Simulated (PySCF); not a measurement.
Gas-phase reaction: C4H8 (1-butene) ⇌ C3H4 (propyne) + CH4

Computed with PySCF (xtb for GFN2) and rigid-rotor harmonic-oscillator thermochemistry at 1 bar. 'Table' is the NASA 1993 thermochemical table (part measured, part estimated). S°(298 K) at PBE0/def2-TZVP differs from the NASA 1993 table for C4H8 (1-butene) (-15 J/mol/K); whether the harmonic model or the table's entry is off was not settled. † marks an energy on the PBE0/def2-TZVP geometry and frequencies; other levels use their own. MP2 and CCSD(T) freeze the core. All species are closed-shell singlets. MP2 isn't extrapolated to the basis-set limit; its ΔH°(298 K) is 113.7 kJ in def2-SVP and 106.5 kJ in def2-TZVPP. CCSD(T) isn't extrapolated to the basis-set limit. The harmonic model lacks anharmonicity and excited electronic states, which grow with temperature; levels with a mode under 35 cm⁻¹ are left out. Internal rotation in C4H8 (1-butene) is treated as a harmonic vibration of one conformer, which makes the entropy rough.

```json
[
 {"level": "table", "ΔH°(298 K), kJ": "110.5", "minus table": "-", "ΔG°(1200 K), kJ": "-42.9"},
 {"level": "BLYP/def2-TZVP†", "ΔH°(298 K), kJ": "80.6", "minus table": "-29.9", "ΔG°(1200 K), kJ": "-87.8"},
 {"level": "CCSD(T)/def2-SVP†", "ΔH°(298 K), kJ": "119.9", "minus table": "9.4", "ΔG°(1200 K), kJ": "-48.5"},
 {"level": "GFN2-xTB", "ΔH°(298 K), kJ": "110.6", "minus table": "0.1", "ΔG°(1200 K), kJ": "-57.2"},
 {"level": "HF/def2-TZVP†", "ΔH°(298 K), kJ": "92.9", "minus table": "-17.6", "ΔG°(1200 K), kJ": "-75.5"},
 {"level": "M06-2X/def2-TZVP†", "ΔH°(298 K), kJ": "111.6", "minus table": "1.1", "ΔG°(1200 K), kJ": "-56.8"},
 {"level": "MP2/def2-SVP†", "ΔH°(298 K), kJ": "113.7", "minus table": "3.2", "ΔG°(1200 K), kJ": "-54.6"},
 {"level": "PBE/def2-SVP", "ΔH°(298 K), kJ": "131.0", "minus table": "20.5", "ΔG°(1200 K), kJ": "-37.2"},
 {"level": "PBE/def2-TZVP†", "ΔH°(298 K), kJ": "113.5", "minus table": "3.0", "ΔG°(1200 K), kJ": "-54.9"},
 {"level": "PBE0/def2-TZVP", "ΔH°(298 K), kJ": "124.4", "minus table": "13.9", "ΔG°(1200 K), kJ": "-43.9"},
 {"level": "r2SCAN/def2-TZVP†", "ΔH°(298 K), kJ": "118.4", "minus table": "7.9", "ΔG°(1200 K), kJ": "-50.0"},
 {"level": "ωB97X-V/def2-TZVP†", "ΔH°(298 K), kJ": "124.6", "minus table": "14.1", "ΔG°(1200 K), kJ": "-43.8"}
]
```
